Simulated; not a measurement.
## Interaction energy ladder

The pair of HF (SMILES F, atoms 1–2) and OCS (SMILES O=C=S, atoms 3–5), both closed shells, in one local arrangement (a lower one may exist), relaxed at PBE0-D4/def2-TZVP:

F1  (-0.441, -0.721, -2.402)
H2  (-0.418, -0.655, -1.481)
O3  (-0.229, -0.314, 0.402)
C4  (0.235, 0.381, 1.202)
S5  (0.853, 1.308, 2.280)
(Å)

Program: an electronic-structure code. Basis: def2-TZVPPD, with def2-QZVPPD for the basis limit. Cores are frozen in the correlated methods. B3LYP uses VWN-RPA correlation. Extrapolation: Hartree–Fock as exp(−7.88 √X), correlation as X^−2.97. Interaction energies count from these two fragments, frozen as in the pair, with the counterpoise correction; negative means bound.

Problem. What is the interaction energy by CCSD(T) at an estimated basis limit (MP2 extrapolated from triple and quadruple zeta, plus CCSD(T) − MP2 in triple zeta)? (To be estimated.)

Solution. By the calculation: -3.02 kcal/mol. Hartree–Fock alone gives -2.22 kcal/mol at the basis limit. It counts from the two fragments frozen as in the pair.

The same quantity by other methods in triple zeta, and each one's difference from that estimate:
```tsv
method	E_int (kcal/mol)	difference
PBE-D4	-3.25	-0.22
revPBE-D4	-2.53	0.49
BLYP-D4	-3.13	-0.11
r2SCAN-D4	-3.13	-0.11
B97M-V	-3.12	-0.09
PBE0-D4	-3.20	-0.18
B3LYP-D4	-3.35	-0.33
HSE06-D4	-3.20	-0.18
wB97X-V	-2.97	0.06
wB97M-V	-3.03	0.00
B2PLYP	-2.88	0.15
HF	-2.17	0.85
MP2	-2.58	0.44
CCSD	-2.58	0.44
CCSD(T)	-2.76	0.26
```
Differences are method less estimate.

Problem. Which atoms make the shortest contact between the fragments?

Solution. H2 and O3, 1.92 Å apart.

Basis-set superposition shift (counterpoise-corrected less uncorrected): CCSD(T) 0.47; MP2 0.46; HF 0.03; PBE0-D4 0.04; wB97M-V 0.03 kcal/mol.

T1 diagnostic: at most 0.021.

For scale, one of the runs: CCSD(T)/def2-TZVPPD, 185 basis functions, launched by `dft run in.yaml --threads 2 --pin off --events-out ev --progress --plain --max-ram 5222MiB`. Time: 40 s of wall clock on 2 CPU threads of an Arm Neoverse V2; the host was shared. Peak host memory: 1.9 GiB.
